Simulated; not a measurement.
C3H5N can be A, `CC1C=N1`, or B, `CN1C=C1`.

Calculated with an electronic-structure code (gas phase, PBE0-D4/def2-TZVP geometries, no zero-point term in ΔE). CCSD(T)/CBS adds triple-zeta CCSD(T) − MP2 to the extrapolated MP2 energy (def2 sets, frozen cores). Functionals use def2-TZVPP.

A:

```xyz
9

C     0.4783   -0.7852   -0.6275
C     0.0589    0.0398    0.5518
C    -0.7008    1.2608    0.4317
N    -1.4295    0.3042    0.7659
H     0.3966   -1.8526   -0.4046
H    -0.1465   -0.5705   -1.4965
H     1.5187   -0.5801   -0.8961
H     0.6203   -0.1328    1.4685
H    -0.7960    2.3166    0.2070
```

B:

Z-matrix (Å, degrees):
```
C
N 1 1.462
H 1 1.100 2 113.1
H 1 1.093 2 109.0 3 -121.2
H 1 1.094 2 109.0 3 121.2
C 2 1.487 1 113.6 3 -28.0
C 2 1.488 1 113.6 3 27.7
H 6 1.075 2 138.5 1 -82.8
H 7 1.075 2 138.5 1 83.0
```

**Question.** Which isomer does CCSD(T)/CBS put lower? Give the gap. (An estimate is asked.)

**Answer.** The program gave: A, by 40.6 kcal/mol.

**Question.** Give E(B) − E(A) in kcal/mol with BLYP-D4, B2PLYP, CCSD(T)/def2-SVP, ωB97M-V, LDA (SPW92), PBE0-D4, PBE-D4. (Best estimate.)

**Answer.** The program gave: BLYP-D4 39.6, B2PLYP 41.6, CCSD(T)/def2-SVP 44.8, ωB97M-V 41.4, LDA (SPW92) 38.8, PBE0-D4 41.4, PBE-D4 40.1. None reverses the order clearly.

**Question.** Does the order hold for the free energy at 298.15 K (harmonic terms from PBE0-D4)? (Estimate.)

**Answer.** The program gave: Yes: G(B) − G(A) = +39.4 kcal/mol.

Largest T1 diagnostic: 0.011.

In def2-TZVPP, CCSD(T) changes the Hartree–Fock value by −2.6 kcal/mol (the triples alone add −0.5 kcal/mol) and MP2 changes it by −2.0 kcal/mol. At CCSD(T), def2-SVP lies +4.2 kcal/mol from the extrapolated value and def2-TZVPP +1.1 kcal/mol.

Wall-clock times of runs on species here (9 atoms): BLYP-D4/def2-TZVPP single point (2 runs), 1.8 to 1.9 s each; PBE0-D4/def2-TZVPP single point (2 runs), 2 to 2.6 s each; CCSD(T)/def2-SVP single point (2 runs), 2.1 to 2.6 s each; wB97M-V/def2-TZVPP single point (2 runs), 8 to 9.5 s each; PBE0-D4/def2-TZVP relaxation (2 runs), 15 to 18 s each; PBE0-D4/def2-TZVP vibrational analysis (2 runs), 80 to 97 s each. They ran on 2 threads of Arm Neoverse V1 or Arm Neoverse V2. The hosts were shared with other jobs. The program was a development build.
